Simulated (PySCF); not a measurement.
**Magnetic susceptibility: SMILES [H]/N=C/CC(=C)C, C5H9N**

Cartesian coordinates in Å; atom numbers follow the order of the lines, from 1:
```xyz
15

C    -1.6373   -1.6423   -0.3987
C    -0.8023   -0.5978   -0.4371
C    -1.1195    0.7215    0.1989
C     0.5483   -0.6871   -1.1080
C     1.6466   -0.7619   -0.0865
N     2.4880    0.1732    0.0691
H    -1.3863   -2.5912   -0.8814
H    -2.6032   -1.5807    0.1104
H    -1.2116    1.5065   -0.5706
H    -0.3057    1.0435    0.8689
H    -2.0567    0.6867    0.7711
H     0.7348    0.1994   -1.7347
H     0.5905   -1.5852   -1.7452
H     1.6357   -1.6815    0.5333
H     3.1388   -0.0569    0.8262
```

Theory: GIAO B97-D/ANO-RCC-VDZP magnetisability, rotational g tensor and spin-rotation constants, non-relativistic, gas phase in PySCF 2.14.0. Geometry: PBE0-D3(BJ)/def2-SVP.

**Question.** What are the magnetisability and the molar susceptibility?

**Answer.** Isotropic -854 × 10⁻³⁰ J/T², or -51.4 × 10⁻⁶ cm³/mol; principal values -936, -877, -747 × 10⁻³⁰ J/T², anisotropy 167 × 10⁻³⁰ J/T² (root of half the summed squared differences of the principal values). The susceptibility is in cgs units.

**Question.** Split it along the inertial axes a, b, c into diamagnetic and paramagnetic parts about the centre of mass, with the quadrupole moment.

**Answer.** 
| axis | χ (10⁻⁶ cm³/mol) | diamagnetic (10⁻⁶ cm³/mol) | paramagnetic (10⁻⁶ cm³/mol) | summed x² of all electrons (Å²) | quadrupole Θ (D Å) |
| --- | --- | --- | --- | --- | --- |
| a | -46.9 | -282.8 | 235.9 | 125.6 | -2.00 |
| b | -52.1 | -616.7 | 564.7 | 46.9 | +1.46 |
| c | -55.3 | -731.8 | 676.5 | 19.8 | +0.54 |

Anisotropies 2χaa − χbb − χcc = +13.7 and 2χbb − χaa − χcc = -1.9 × 10⁻⁶ cm³/mol. Θ is traceless in Buckingham's convention.

**Question.** And the rotational g tensor?

**Answer.** 
| axis | rotational constant (GHz) | g | nuclear part | electronic part |
| --- | --- | --- | --- | --- |
| a | 6.6094 | -0.0584 | 0.6742 | -0.7326 |
| b | 2.2695 | -0.0167 | 0.5854 | -0.6021 |
| c | 1.8933 | -0.0106 | 0.5911 | -0.6017 |

Asymmetric top; isotopes 12C, 1H, 14N; no vibrational averaging.

Run time: the PySCF run behind this (15 atoms in its input) took 80 s of wall time on one thread of Arm Neoverse N1, with a peak memory of 0.53 GiB. The host was shared with other jobs.
